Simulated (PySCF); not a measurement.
Isomers C$_{5}$H$_{7}$N:

A. `C/C=C/CC#N`
B. `C(C(C=C)=N)=C`
C. SMILES Cn1cccc1

Spectrum 1. 13C{1H} NMR (computed): δ 140.3 (CH), 128.5 (CH), 121.8 (C), 23.0 (CH2), 22.2 (CH3).

Spectrum 2. 13C{1H} NMR (computed): δ 123.8 (CH), 114.5 (CH), 36.8 (CH3).

Spectrum 3. 13C{1H} NMR (computed): δ 168.1 (C), 143.2 (CH), 140.8 (CH), 133.1 (CH2), 127.8 (CH2).

- σ from GIAO-PBE0/pcSseg-1
- GFN2-xTB geometry
- J couplings at B3LYP/pcJ-1 (spin–dipole term left out of most H,H and C,H couplings)
- run in PySCF 2.14.0 with density-fitted response routines
- one conformer, averaged over atoms made equivalent by symmetry, fast rotation or ring inversion, gas phase, relativity neglected

Shifts are taken against calculated references (same method and geometry level): TMS for 13C (186.93 ppm). Shifts are as computed. Against solution values, carbons near 30 ppm lie about +3 ppm off and those near 130 ppm about +5 ppm. Of 1211 compounds with measured shifts, 218 miss one by over three times the rms of a fit or turn the order of signals round; such compounds aren't used in these exercises.

**Question.** Which spectrum belongs to which compound?

**Answer.** 1–A, 2–C, 3–B.

- Spectrum 1 (A): 5 13C signals; δC 140.3 is an alkene CH; δC 128.5 is an alkene CH.
- Spectrum 2 (C): 3 13C signals; δC 36.8 is a methyl carbon bonded to N; δC 123.8 is an aromatic CH next to a ring nitrogen.
- Spectrum 3 (B): 5 13C signals; δC 143.2 is an alkene CH; δC 140.8 is an alkene CH.

Wall time of the runs with 13 atoms in the input: PBE0/pcSseg-1 NMR shielding (3 runs), 11 to 13 s each; B3LYP/pcJ-1 indirect spin-spin coupling (3 runs), 30 to 38 s each. They ran on one thread (processor not recorded). This isn't a like-for-like benchmark.
